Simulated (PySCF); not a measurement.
# One shape, several levels: SiO2 (silica)

We compute a comparison of 3 runs (BCCD(T)/STO-3G, CCSDT(Q)/STO-3G, CISD/STO-3G) of SiO2 (silica). Input form: a Python script.

The results are computed with PySCF 2.14.0.

### Step 1. The molecule

SiO2 has 3 atoms, charge 0, and is taken as a singlet. SMILES: `O=[Si]=O`. One bond was lengthened or shortened from a relaxed shape.

Bond lengths: O1–Si2 1.807 Å, Si2–O3 1.506 Å. Angles: O1–Si2–O3 180.0°.

### Step 2. The energy at BCCD(T)/STO-3G (run 1)

Contents of calc.py:

```python
from pyscf import gto, scf, cc
from pyscf.cc.bccd import bccd_kernel_

mol = gto.M(
    atom='''
O    0.837262   1.475493   0.622500
Si  -0.000010   0.000000   0.000000
O   -0.697730  -1.229610  -0.518760
''',
    verbose=4,
    basis='sto-3g',
    charge=0,
    max_memory=1860,
)

calc0 = scf.RHF(mol)
calc0.conv_tol = 1e-10
calc0.kernel()
if not calc0.converged:
    calc0 = calc0.newton().run(calc0.mo_coeff, calc0.mo_occ)

mycc = cc.CCSD(calc0, frozen=7).run()
mycc = bccd_kernel_(mycc, diis=True)
e_t = mycc.ccsd_t()
etot = mycc.e_tot + e_t
print('E(%s) = %.9f' % ('BCCD(T)', etot))
```

On the command line:

```bash
OMP_NUM_THREADS=1 python calc.py
```

The log of the run:

```text
PySCF version 2.14.0

[... 72 lines left out ...]
Init t2, MP2 energy = -433.298625522101  E_corr(MP2) -0.184250252625601
[... 46 lines left out ...]
CCSD converged
[... 57 lines left out ...]
CCSD converged
[... 47 lines left out ...]
CCSD converged
[... 3 lines left out ...]
E(BCCD(T)) = -433.345098317
```

It took 0.64 s on 1 thread of AMD EPYC 9R45 (Zen 5), shared host; peak memory 0.1 GiB.

### Step 3. The energy at CCSDT(Q)/STO-3G (run 2)

Contents of run.py:

```python
from pyscf import gto, scf, cc

mol = gto.Mole()
mol.atom = '''
O        0.837262       1.475493       0.622500
Si      -0.000010       0.000000       0.000000
O       -0.697730      -1.229610      -0.518760
'''
mol.charge = 0
mol.max_memory = 1860
mol.verbose = 4
mol.spin = 0
mol.basis = 'sto-3g'
mol.build()

hf = scf.RHF(mol)
hf.conv_tol = 1e-10
hf.kernel()
if not hf.converged:
    hf = hf.newton().run(hf.mo_coeff, hf.mo_occ)

mycc = cc.CCSDT(hf, frozen=7)
mycc.kernel()
e_bracket, e_q = mycc.ccsdt_q()
energy = mycc.e_tot + e_q
print('E(%s) = %.9f' % ('CCSDT(Q)', energy))
```

On the command line:

```bash
OMP_NUM_THREADS=1 python run.py
```

The log of the run:

```text
PySCF version 2.14.0

[... 59 lines left out ...]
converged SCF energy = -433.114375269475
[... 16 lines left out ...]
WARN: A large `blksize` is being used, which may cause large memory consumption
[... 13 lines left out ...]
Init t2, MP2 energy = -433.298625522101  E_corr(MP2) -0.184250252626
[... 27 lines left out ...]
RCCSDT converged
[... 5 lines left out ...]
E(CCSDT(Q)) = -433.348104430
```

Run time: 1 s. Hardware: 1 thread of AMD EPYC 9R45 (Zen 5), shared host; peak memory 0.11 GiB.

### Step 4. A single-point energy at CISD/STO-3G (run 3)

Contents of input.py:

```python
from pyscf import gto, scf, ci

mol = gto.M(
    atom='O 0.837262 1.475493 0.622500; Si -0.000010 0.000000 -0.000000; O -0.697730 -1.229610 -0.518760',
    verbose=3,
    max_memory=1860,
    basis='sto-3g',
)

mf = scf.RHF(mol)
mf.conv_tol = 1e-10
mf.kernel()
if not mf.converged:
    mf = mf.newton().run(mf.mo_coeff, mf.mo_occ)

cisd = ci.CISD(mf, frozen=7)
cisd.kernel()
etot = cisd.e_tot
print('E = %.10f Eh' % etot)
```

On the command line:

```bash
OMP_NUM_THREADS=1 python input.py
```

The log of the run:

```text
converged SCF energy = -433.114375269475
E(RCISD) = -433.2969826047154  E_corr = -0.1826073352401444
E = -433.2969826047 Eh
```

Wall time 0.34 s (1 thread of AMD EPYC 9R45 (Zen 5), shared host); peak memory 0.1 GiB.

### Step 5. All runs side by side

| run | level | energy (Eh) | correlation energy (mEh) | wall time |
| --- | --- | --- | --- | --- |
| 1 | BCCD(T)/STO-3G | -433.345098 | -230.7 | 0.64 s |
| 2 | CCSDT(Q)/STO-3G | -433.348104 | -233.7 | 1 s |
| 3 | CISD/STO-3G | -433.296983 | -182.6 | 0.34 s |

### Step 6. Outcome

| quantity | value |
| --- | --- |
| run 3: total energy | -433.29698 Eh |
| run 3: dipole moment (Hartree–Fock density) | 0.37 D |
| run 3: HOMO energy (Hartree–Fock orbitals) | -7.80 eV |
| run 3: LUMO energy (Hartree–Fock orbitals) | 7.00 eV |
| run 3: HOMO–LUMO gap (Hartree–Fock orbitals) | 14.80 eV |
| run 3: correlation energy (7 core orbitals frozen) | -182.6 mEh |

In words: In run 2 the T1 diagnostic is large, so a single reference may not serve. In runs 1, 2, 3 the basis is minimal, so dipoles, gaps and forces are rough. All runs together took 2 s, the longest 1 s.
